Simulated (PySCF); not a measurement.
C₂H₆S, triplet, at the geometry of the source list (a higher spin typed on purpose: for a closed-shell molecule this is an excited state).

The PySCF input:
```python
from pyscf import gto, scf, dft

mol = gto.M(
    atom='''
C     1.28920000    0.41960000    0.22650000
S     0.02880000    0.52940000   -1.07260000
C    -1.28860000   -0.40750000   -0.25100000
H     1.53640000   -0.62310000    0.40600000
H     2.16240000    0.95180000   -0.13410000
H     0.91720000    0.88640000    1.13440000
H    -0.94620000   -1.41970000   -0.05390000
H    -2.13390000   -0.42670000   -0.92980000
H    -1.56550000    0.08980000    0.67460000
''',
    basis='def2-svp',
    spin=2,
    verbose=4,
)

mf = dft.UKS(mol)
mf.xc = 'b3lyp'
mf.kernel()
```

Problem. What does this run give for the number of basis functions, dipole moment, nuclear repulsion energy, <S^2>, total energy, Mulliken (on the basis functions themselves) charges in atom order?

Solution. 
- number of basis functions: 76
- dipole moment: 0.69 D
- nuclear repulsion energy: 110.9782 Eh
- <S^2>: 2.003
- total energy: -477.644330 Ha
- Mulliken (on the basis functions themselves) charges in atom order: C1 -0.05, S2 0.02, C3 -0.05, H4 0.01, H5 0.01, H6 0.01, H7 0.01, H8 0.01, H9 0.01

These values belong to the state on which the SCF converged, which isn't shown to be the lowest.
